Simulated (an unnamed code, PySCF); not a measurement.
Molecule: CNO, net charge 0, doublet state. It need not be the lowest isomer of its formula. SMILES: N#C[O]
Geometry: optimised at B3LYP-D3(BJ)/def2-TZVP (unnamed code).


Wanted: enthalpy of formation at 298 K (from the atomisation energy, B3LYP-D3(BJ)/def2-TZVP harmonic zero-point and thermal terms from PySCF, and the atoms' enthalpies of formation in the G2/97 table; no spin-orbit terms, and no core term in the frozen-core levels), in eV. Correlated levels leave the core frozen unless marked. Open shells are spin-unrestricted. Spin-orbit coupling is left out. Non-relativistic. The coupled-cluster limit lacks core correlation, which all-electron functionals hold. CBS(X,Y): correlation extrapolated as X^-3; Hartree-Fock from the larger set.

```json
[
 {"level": "HF/6-31G", "program": "unnamed code", "enthalpy of formation at 298 K (eV)": "9.84"},
 {"level": "BLYP-D3(BJ)/def2-TZVPD", "program": "unnamed code + dftd3", "enthalpy of formation at 298 K (eV)": "0.43"},
 {"level": "revPBE/def2-TZVPD", "program": "unnamed code", "enthalpy of formation at 298 K (eV)": "0.64"},
 {"level": "B3LYP-D4/def2-TZVPD", "program": "unnamed code + dftd4", "enthalpy of formation at 298 K (eV)": "1.03"}
]
```

Question: Predict the CCSD(T)/CBS(cc-pVTZ,cc-pVQZ) result (unnamed code).

Answer: 1.42 eV, so B3LYP-D4/def2-TZVPD differs from it by -0.39 eV.
